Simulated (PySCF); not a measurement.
**C2H4F2 (1,2-difluoroethane): levels of theory compared**

Wanted: a comparison of 6 runs (HF/STO-3G, HF/3-21G, HF/def2-SVP, B3LYP/6-31G*, PBE/pcseg-1, PBE0/6-311+G**) of C2H4F2 (1,2-difluoroethane). The job is set up through a Python script.

Program for the calculation: PySCF 2.14.0.

## 1. The molecule

The species is C2H4F2 (8 atoms), meant as a singlet with charge 0. As SMILES, `FCCF`. The coordinates come from a PBE0-D4/def2-TZVP relaxation. This is one conformer, not always the lowest.

Bond lengths: F1–C2 1.378 Å, C2–C3 1.498 Å, C3–F4 1.378 Å, C2–H5 1.094 Å, C2–H6 1.095 Å, C3–H7 1.095 Å, C3–H8 1.094 Å. Some angles: F1–C2–C3 110.9°, C2–C3–F4 110.9°, F1–C2–H5 108.2°, F1–C2–H6 108.3°, C3–C2–H5 110.5°, C3–C2–H6 109.4°, C2–C3–H7 109.4°, C2–C3–H8 110.5°, F4–C3–H7 108.3°, F4–C3–H8 108.2°.

## 2. Energy and gradient at HF/STO-3G (run 1)

The input, geometry.xyz:

```xyz
8
C2H4F2
F     -1.312370     0.775570     0.874010
C     -0.115750     0.716060     0.193200
C      0.217900    -0.696080    -0.177380
F     -0.618130    -1.153280    -1.172850
H     -0.201180     1.337840    -0.702830
H      0.670250     1.117960     0.841860
H      1.248900    -0.742470    -0.544780
H      0.110390    -1.355610     0.688780
```

The input, run.py:

```python
from pyscf import gto, scf

mol = gto.M(
    atom='geometry.xyz',
    basis='sto-3g',
    max_memory=1860,
    verbose=4,
    charge=0,
    spin=0,
)

hf = scf.RHF(mol)
hf.conv_tol = 1e-10
hf.kernel()
if not hf.converged:
    hf = hf.newton().run(hf.mo_coeff, hf.mo_occ)

energy = hf.e_tot
print(f'total energy: {energy:.8f} hartree')
grad = hf.nuc_grad_method().kernel()
hf.analyze()
```

Started as:

```bash
$ OMP_NUM_THREADS=1 python run.py
```

The program printed:

```text
PySCF version 2.14.0

[... 58 lines left out ...]
converged SCF energy = -273.195115445476
[... 14 lines left out ...]
Nuclear Repulsion Energy =             128.134632121453819
[... 2 lines left out ...]
Two-electron Coulomb Energy =          266.628108289959812
[... 4 lines left out ...]
MO #2   energy= -25.9257023439239  occ= 2
[... 2 lines left out ...]
MO #5   energy= -1.4957728660126   occ= 2
[... 2 lines left out ...]
MO #8   energy= -0.807457871250071 occ= 2
[... 2 lines left out ...]
MO #11  energy= -0.592082579144427 occ= 2
[... 2 lines left out ...]
MO #14  energy= -0.469763114228959 occ= 2
[... 2 lines left out ...]
MO #17  energy= -0.388451258725279 occ= 2
[... 2 lines left out ...]
MO #20  energy= 0.674744701556949  occ= 0
MO #21  energy= 0.687745598685775  occ= 0
MO #22  energy= 0.718682709095121  occ= 0
MO #23  energy= 0.737687279037103  occ= 0
MO #24  energy= 0.743305876043387  occ= 0
 ** Mulliken pop on meta-lowdin orthogonal AOs  **
 ** Mulliken pop  **
pop of  0 F 1s            1.99996
pop of  0 F 2s            1.89092
pop of  0 F 2px           1.45003
pop of  0 F 2py           1.97282
pop of  0 F 2pz           1.80457
pop of  1 C 1s            1.99982
pop of  1 C 2s            1.04146
pop of  1 C 2px           0.88655
pop of  1 C 2py           1.02180
pop of  1 C 2pz           1.00207
pop of  2 C 1s            1.99982
pop of  2 C 2s            1.04146
pop of  2 C 2px           0.96715
pop of  2 C 2py           1.00274
pop of  2 C 2pz           0.94053
pop of  3 F 1s            1.99996
pop of  3 F 2s            1.89092
pop of  3 F 2px           1.71964
pop of  3 F 2py           1.89737
pop of  3 F 2pz           1.61041
pop of  4 H 1s            0.96353
pop of  5 H 1s            0.96647
pop of  6 H 1s            0.96647
pop of  7 H 1s            0.96353
 ** Mulliken atomic charges  **
charge of    0F =     -0.11830
charge of    1C =      0.04830
charge of    2C =      0.04830
charge of    3F =     -0.11830
charge of    4H =      0.03647
charge of    5H =      0.03353
charge of    6H =      0.03353
charge of    7H =      0.03647
Dipole moment(X, Y, Z, Debye):  1.69186,  0.33101,  0.26191
```

It took 0.95 s on 1 thread of Intel Xeon Platinum 8488C (Sapphire Rapids), shared host; peak memory 0.12 GiB.

## 3. Energy and gradient at HF/3-21G (run 2)

The input, run.py:

```python
import pyscf.grad
from pyscf import gto

mol = gto.M(
    atom=[
    ('F', (-1.312370, 0.775570, 0.874010)),
    ('C', (-0.115750, 0.716060, 0.193200)),
    ('C', (0.217900, -0.696080, -0.177380)),
    ('F', (-0.618130, -1.153280, -1.172850)),
    ('H', (-0.201180, 1.337840, -0.702830)),
    ('H', (0.670250, 1.117960, 0.841860)),
    ('H', (1.248900, -0.742470, -0.544780)),
    ('H', (0.110390, -1.355610, 0.688780)),
],
    charge=0,
    verbose=3,
    spin=0,
    max_memory=1860,
    basis='3-21g',
)

mf = mol.RHF()
mf.conv_tol = 1e-10
mf.kernel()
if not mf.converged:
    mf = mf.newton().run(mf.mo_coeff, mf.mo_occ)

etot = mf.e_tot
print(f'total energy: {etot:.8f} hartree')
grad = mf.Gradients().kernel()
mf.analyze()
```

Started as:

```bash
$ OMP_NUM_THREADS=1 python run.py
```

The program printed:

```text
converged SCF energy = -275.41661768784
total energy: -275.41661769 hartree
--------------- RHF gradients ---------------
         x                y                z
0 F     0.0185949724     0.0017564438    -0.0109888562
1 C    -0.0202590139    -0.0168289133     0.0085325180
2 C    -0.0216067835     0.0086358679    -0.0150080453
3 F     0.0138615785     0.0045939441     0.0160116976
4 H    -0.0033151995     0.0071173579    -0.0071581824
5 H     0.0060143589     0.0039698238     0.0079735202
6 H     0.0090996307    -0.0010125915    -0.0056368655
7 H    -0.0023895437    -0.0082319328     0.0062742136
----------------------------------------------
**** MO energy ****
MO #1   energy= -26.1389576673855  occ= 2
MO #2   energy= -26.1389192379819  occ= 2
MO #3   energy= -11.2661012432566  occ= 2
MO #4   energy= -11.2656845750373  occ= 2
MO #5   energy= -1.58417860611666  occ= 2
MO #6   energy= -1.57201817032977  occ= 2
MO #7   energy= -1.05262557083814  occ= 2
MO #8   energy= -0.872712134377212 occ= 2
MO #9   energy= -0.725854587729184 occ= 2
MO #10  energy= -0.724730372951898 occ= 2
MO #11  energy= -0.688476968711695 occ= 2
MO #12  energy= -0.652919607922632 occ= 2
MO #13  energy= -0.646283930830898 occ= 2
MO #14  energy= -0.599846953787425 occ= 2
MO #15  energy= -0.52843792747186  occ= 2
MO #16  energy= -0.515164804558761 occ= 2
MO #17  energy= -0.496005399267852 occ= 2
MO #18  energy= 0.261614660549415  occ= 0
MO #19  energy= 0.284889845907817  occ= 0
MO #20  energy= 0.309279366481944  occ= 0
MO #21  energy= 0.325752539871738  occ= 0
MO #22  energy= 0.366884887174468  occ= 0
MO #23  energy= 0.400532850325789  occ= 0
MO #24  energy= 0.439400003063415  occ= 0
MO #25  energy= 0.938944745370335  occ= 0
MO #26  energy= 0.939472080266409  occ= 0
MO #27  energy= 0.965765734469739  occ= 0
MO #28  energy= 1.00722801473495   occ= 0
MO #29  energy= 1.05313557594434   occ= 0
MO #30  energy= 1.09520786308572   occ= 0
MO #31  energy= 1.1995630159778    occ= 0
MO #32  energy= 1.29004904346484   occ= 0
MO #33  energy= 1.3034414317338    occ= 0
MO #34  energy= 1.35195134160235   occ= 0
MO #35  energy= 1.78027823857792   occ= 0
MO #36  energy= 2.18759816571208   occ= 0
MO #37  energy= 2.29901730348059   occ= 0
MO #38  energy= 2.34493113561779   occ= 0
MO #39  energy= 2.4256463452622    occ= 0
MO #40  energy= 2.46563671578686   occ= 0
MO #41  energy= 2.49159151046694   occ= 0
MO #42  energy= 2.5061759860066    occ= 0
MO #43  energy= 4.013167001497     occ= 0
MO #44  energy= 4.03748636751062   occ= 0
 ** Mulliken atomic charges  **
charge of    0F =     -0.32380
charge of    1C =      0.12710
charge of    2C =      0.12710
charge of    3F =     -0.32380
charge of    4H =      0.10339
charge of    5H =      0.09331
charge of    6H =      0.09331
charge of    7H =      0.10339
Dipole moment(X, Y, Z, Debye):  3.08974,  0.60451,  0.47830
```

It took 0.99 s on 1 thread of Intel Xeon Platinum 8488C (Sapphire Rapids), shared host; peak memory 0.12 GiB.

Runs 3 to 5 aren't shown in full; the table further down has their settings and results.

## 4. Energy and forces at PBE0/6-311+G(d,p) (run 6)

The input, run.py:

```python
# FCCF
import pyscf.grad
from pyscf import gto, dft

system = gto.Mole()
system.atom = '''
F     -2.480020     1.465615     1.651640
C     -0.218736     1.353157     0.365095
C      0.411771    -1.315401    -0.335200
F     -1.168096    -2.179383    -2.216365
H     -0.380175     2.528151    -1.328156
H      1.266589     2.112638     1.590885
H      2.360079    -1.403065    -1.029485
H      0.208607    -2.561732     1.301606
'''
system.unit = 'bohr'
system.basis = '6-311+g**'
system.max_memory = 1860
system.charge = 0
system.spin = 0
system.verbose = 3
system.build()

calc0 = dft.RKS(system, xc='pbe0')
calc0.grids.level = 5
calc0.conv_tol = 1e-10
calc0.kernel()
if not calc0.converged:
    calc0 = calc0.newton().run(calc0.mo_coeff, calc0.mo_occ)

energy = calc0.e_tot
print('E(%s) = %.9f' % ('PBE0', energy))
grad = calc0.Gradients().kernel()
calc0.analyze()
```

Started as:

```bash
$ OMP_NUM_THREADS=1 python run.py
```

The program printed:

```text
converged SCF energy = -278.091230817886
[... 11 lines left out ...]
MO #2   energy= -24.7620053138054  occ= 2
[... 9 lines left out ...]
MO #12  energy= -0.491959540657722 occ= 2
[... 9 lines left out ...]
MO #22  energy= 0.0682591373573427 occ= 0
[... 9 lines left out ...]
MO #32  energy= 0.243048648323872  occ= 0
[... 9 lines left out ...]
MO #42  energy= 0.488855245551082  occ= 0
[... 9 lines left out ...]
MO #52  energy= 0.92592329624197   occ= 0
[... 9 lines left out ...]
MO #62  energy= 1.47630073340784   occ= 0
[... 9 lines left out ...]
MO #72  energy= 1.89428156081507   occ= 0
[... 9 lines left out ...]
MO #82  energy= 2.52874427758209   occ= 0
[... 9 lines left out ...]
MO #92  energy= 3.80376643144142   occ= 0
[... 9 lines left out ...]
MO #102 energy= 4.86855135174933   occ= 0
[... 9 lines left out ...]
MO #112 energy= 66.94022969902     occ= 0
[... 9 lines left out ...]
Dipole moment(X, Y, Z, Debye):  2.80997,  0.54977,  0.43499
```

Wall time 28 s (1 thread of Intel Xeon Platinum 8488C (Sapphire Rapids), shared host); peak memory 1.1 GiB.

## 5. All runs side by side

```
run                               level  integration grid  energy (Eh)  dipole moment (D)  HOMO energy (eV)  LUMO energy (eV)  wall time
  1                           HF/STO-3G                 –  -273.195115               1.74            -10.57             14.63     0.95 s
  2                            HF/3-21G                 –  -275.416618               3.18            -13.50              7.12     0.99 s
  3                         HF/def2-SVP                 –  -276.708306               3.10            -13.94              4.79      3.3 s
  4  B3LYP/6-31G* (spherical functions)                 5  -278.274489               2.38             -8.77              2.60       13 s
  5                         PBE/pcseg-1                 5  -277.936655               2.56             -7.63              0.67       15 s
  6                      PBE0/6-311+G**                 5  -278.091231               2.90             -9.66              0.31       28 s
```

## 6. Summary of results

| quantity | value |
| --- | --- |
| run 6: total energy | -278.09123 Eh |
| run 6: dipole moment | 2.90 D |
| run 6: HOMO energy | -9.66 eV |
| run 6: LUMO energy | 0.31 eV |
| run 6: HOMO–LUMO gap | 9.97 eV |
| run 6: largest force on an atom | 0.167 eV/Å |

**Reading.** The dipole moment (its size) runs from 1.74 D (HF/STO-3G) to 3.18 D (HF/3-21G). The HOMO–LUMO gap runs from 8.30 eV (PBE/pcseg-1) to 25.20 eV (HF/STO-3G). The two ends differ in method and basis. Totals of different functionals can't be ranked against each other. In run 1 the basis is minimal, so the values are rough. All runs together took 61 s, the longest 28 s.
